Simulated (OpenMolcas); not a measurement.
# doublet OH: a chain of runs

We compute a series of 9 runs (ROHF/6-31G, CASSCF(7,5)/6-31G, CASPT2(7,5)/6-31G, CASPT2[IPEA 0](7,5)/6-31G, SC-NEVPT2(7,5)/6-31G, PC-NEVPT2(7,5)/6-31G, MC-PDFT[tPBE](7,5)/6-31G, MRCI(7,5)/6-31G, and more) of doublet OH. 

The calculation is run with OpenMolcas 26.06.

## 1. The molecule

The species is OH (2 atoms), meant as a doublet with charge 0. SMILES of the parent species: `[OH-]`. The coordinates come from a PBE0-D4/def2-TZVPD relaxation. That shape belongs to the parent species and isn't relaxed for this state.

Bond lengths: O1–H2 0.964 Å.

## 2. The energy at ROHF/6-31G (run 1)

The input, step1.input:

```
* HO Hartree-Fock

&GATEWAY
 BasLib = $CurrDir
 Coord
 2
 bohr
 O      0.77818922    -0.24906590     0.40156680
 H     -0.77818922     0.24906590    -0.40156680
 Basis = 6-31G
 Group = NoSym

&SEWARD

&SCF
 UHF
 Spin = 2
 PrOrbitals = 1 1

&RASSCF
 FileOrb = $Project.UnaOrb
 Spin = 2
 Nactel = 1 0 0
 Inactive = 4
 Ras2 = 1
 OutOrbitals = Canonical
 OrbListing = Nothing
```

The basis set 6-31G is read from a file made from the Basis Set Exchange's data (not shown).

On the command line:

```bash
export MOLCAS_MEM=1860
pymolcas step1.input > step1.log
```

Standard output:

```text
--- Start Module: gateway ---
[...]
--- Stop Module: gateway /rc=_RC_ALL_IS_WELL_ ---
[...]
      Basis functions           11
[...]
--- Start Module: scf ---
[...]
       Convergence after  10 Iterations
[...]
::    Total SCF energy                                -75.3631671507
[...]
      Total spin, S                                     0.5018214595
[...]
--- Stop Module: scf /rc=_RC_ALL_IS_WELL_ ---
--- Start Module: rasscf ---
[...]
      Number of active orbitals                  1
[...]
      Spin quantum number                      0.5
[...]
      Active orbitals                            1
[...]
      Number of CSFs                             1
[...]
      Number of root(s) required                 1
[...]
      Convergence after  6 iterations
[...]
      printout of CI-coefficients larger than  0.05 for root  1
      energy=     -75.361854
      conf/sym  1     Coeff  Weight
             1  u   1.00000 1.00000
      Natural orbitals and occupation numbers for root  1
      sym 1:   1.000000
      ************************************************************************************************************************
      *                                                    Final results                                                     *
[...]
::    RASSCF root number  1 Total energy:    -75.36185393
[...]
      Total electronic charge=    9.000000
      Total            charge=   -0.000000
[...]
      Dipole Moment (debye):
      Origin of the operator (angstrom)=    0.3630   -0.1162    0.1873
                   X= -1.8344E+00               Y=  5.8712E-01               Z= -9.4662E-01           Total=  2.1461E+00
      Quadrupole Moment (debye*angstrom):
[...]
--- Stop Module: rasscf /rc=_RC_ALL_IS_WELL_ ---
[...]
```

Run time: 2.1 s. Hardware: 1 thread of Arm Neoverse V1, shared host; peak memory 0.37 GiB.

## 3. The energy at CASSCF(7,5)/6-31G (run 2)

The input, step2.inp:

```
&gateway
  baslib=$CurrDir
  coord
  2
  bohr
  O      0.77818922    -0.24906590     0.40156680
  H     -0.77818922     0.24906590    -0.40156680
  basis=6-31G
  group=NoSym

&seward

&rasscf
  fileorb=$CurrDir/step1.RasOrb
  spin=2
  nactel=7 0 0
  inactive=1
  ras2=5
  orblisting=Nothing
  orbappear=Compact
```

The basis set 6-31G is read from a file made from the Basis Set Exchange's data (not shown).

On the command line:

```bash
export MOLCAS_MEM=1860
pymolcas step2.inp > step2.log
```

Standard output:

```text
--- Start Module: gateway ---
[...]
--- Stop Module: gateway /rc=_RC_ALL_IS_WELL_ ---
--- Start Module: seward ---
[...]
      Basis functions           11
--- Stop Module: seward /rc=_RC_ALL_IS_WELL_ ---
--- Start Module: rasscf ---
[...]
      Number of active orbitals                  5
[...]
      Spin quantum number                      0.5
[...]
      Active orbitals                            5
[...]
      Number of CSFs                            40
[...]
      Number of root(s) required                 1
[...]
      Convergence after  9 iterations
[...]
      printout of CI-coefficients larger than  0.05 for root  1
      energy=     -75.387916
      conf/sym  11111     Coeff  Weight
             1  222u0  -0.99320 0.98646
            22  202u2  -0.10810 0.01169
      Natural orbitals and occupation numbers for root  1
      sym 1:   1.999284   1.975423   1.999714   1.000000   0.025579
      ************************************************************************************************************************
      *                                                    Final results                                                     *
[...]
::    RASSCF root number  1 Total energy:    -75.38791590
[...]
      Total electronic charge=    9.000000
      Total            charge=   -0.000000
[...]
      Dipole Moment (debye):
      Origin of the operator (angstrom)=    0.3630   -0.1162    0.1873
                   X= -1.7093E+00               Y=  5.4708E-01               Z= -8.8205E-01           Total=  1.9998E+00
      Quadrupole Moment (debye*angstrom):
[...]
--- Stop Module: rasscf /rc=_RC_ALL_IS_WELL_ ---
[...]
```

It took 1.7 s on 1 thread of Arm Neoverse V1, shared host; peak memory 0.37 GiB.

Runs 3 to 8 aren't shown in full; the table further down has their settings and results.

## 4. A single-point energy at MRACPF(7,5)/6-31G (run 9)

The input, step9.inp:

```
>>> EXPORT MOLCAS_PRINT=2
&GATEWAY
BasLib = $CurrDir
Coord
2
bohr
O      0.77818922    -0.24906590     0.40156680
H     -0.77818922     0.24906590    -0.40156680
Basis = 6-31G
Group = NoSym
&SEWARD
&RASSCF
FileOrb = $CurrDir/step2.RasOrb
Spin = 2
Nactel = 7 0 0
Inactive = 1
Ras2 = 5
OrbListing = Nothing
OrbAppear = Compact
&MOTRA
LumOrb
Frozen = 1
&GUGA
Electrons = 7
Spin = 2
Inactive = 0
Active = 5
CIAll = 1
&MRCI
ACPF
```

The basis set 6-31G is read from a file made from the Basis Set Exchange's data (not shown).

On the command line:

```bash
export MOLCAS_MEM=1860
pymolcas step9.inp > step9.log
```

Standard output:

```text
--- Start Module: gateway ---
[...]
--- Stop Module: gateway /rc=_RC_ALL_IS_WELL_ ---
[...]
      Basis functions           11
[...]
      Number of active orbitals                  5
[...]
      Spin quantum number                      0.5
[...]
      Active orbitals                            5
[...]
      Number of CSFs                            40
[...]
      Number of root(s) required                 1
[...]
      Convergence after  4 iterations
[...]
      printout of CI-coefficients larger than  0.05 for root  1
      energy=     -75.387916
      conf/sym  11111     Coeff  Weight
             1  222u0  -0.99320 0.98646
            22  202u2  -0.10810 0.01169
      Natural orbitals and occupation numbers for root  1
      sym 1:   1.999284   1.975424   1.999714   1.000000   0.025579
      ************************************************************************************************************************
      *                                                    Final results                                                     *
[...]
::    RASSCF root number  1 Total energy:    -75.38791590
[...]
      Dipole Moment (debye):
      Origin of the operator (angstrom)=    0.3630   -0.1162    0.1873
                   X= -1.7093E+00               Y=  5.4708E-01               Z= -8.8205E-01           Total=  1.9998E+00
      Quadrupole Moment (debye*angstrom):
[...]
--- Start Module: guga ---
[...]
--- Stop Module: guga /rc=_RC_ALL_IS_WELL_ ---
--- Start Module: mrci ---
[...]
       USE THE DEFAULT ACPF G-VALUE GFAC=  0.28571428571428570
[...]
    MR ACPF CALCULATION.
[...]
            REFERENCE CI ENERGY:   -75.38791590
[...]
        ACPF CORRELATION ENERGY:    -0.07287410
                    ACPF ENERGY:   -75.46079000
[...]
      Total electronic charge=    9.000000
      Total            charge=   -0.000000
[...]
  ACPF State   1     Total energy:    -75.46079000
[...]
```

Run time: 1.8 s. Hardware: 1 thread of Arm Neoverse V1, shared host; peak memory 0.37 GiB.

## 5. The series

```tsv
run	level	active rule	inactive	energy (Eh)	dipole moment (D) of the reference	wall time
1	ROHF/6-31G	–	–	-75.361854	2.15	2.1 s
2	CASSCF(7,5)/6-31G	full valence	1	-75.387916	2.00	1.7 s
3	CASPT2(7,5)/6-31G	full valence	1	-75.454824	2.00	1.7 s
4	CASPT2[IPEA 0](7,5)/6-31G	full valence	1	-75.456134	2.00	1.8 s
5	SC-NEVPT2(7,5)/6-31G	full valence	1	-75.448303	2.00	1.7 s
6	PC-NEVPT2(7,5)/6-31G	full valence	1	-75.449383	2.00	1.7 s
7	MC-PDFT[tPBE](7,5)/6-31G	full valence	1	-75.612600	2.00	1.9 s
8	MRCI(7,5)/6-31G	full valence	1	-75.459625	2.00	1.8 s
9	MRACPF(7,5)/6-31G	full valence	1	-75.460790	2.00	1.8 s
```

## 6. What came out

| quantity | value |
| --- | --- |
| run 9, MRACPF(7,5)/6-31G: total energy | -75.46079 Eh |
| run 9, MRACPF(7,5)/6-31G: dipole moment (CASSCF density) | 2.00 D |

**Reading.** Below the ROHF energy at the same shape and in the same basis (6-31G): CASSCF(7,5) -26.1 mEh; CASPT2(7,5) -93.0 mEh; CASPT2[IPEA 0](7,5) -94.3 mEh; SC-NEVPT2(7,5) -86.4 mEh; PC-NEVPT2(7,5) -87.5 mEh; MRCI(7,5) -97.8 mEh. Active-space methods hold only the correlation inside their space unless a perturbation or CI step follows. All runs together took 16 s, the longest 2.1 s.
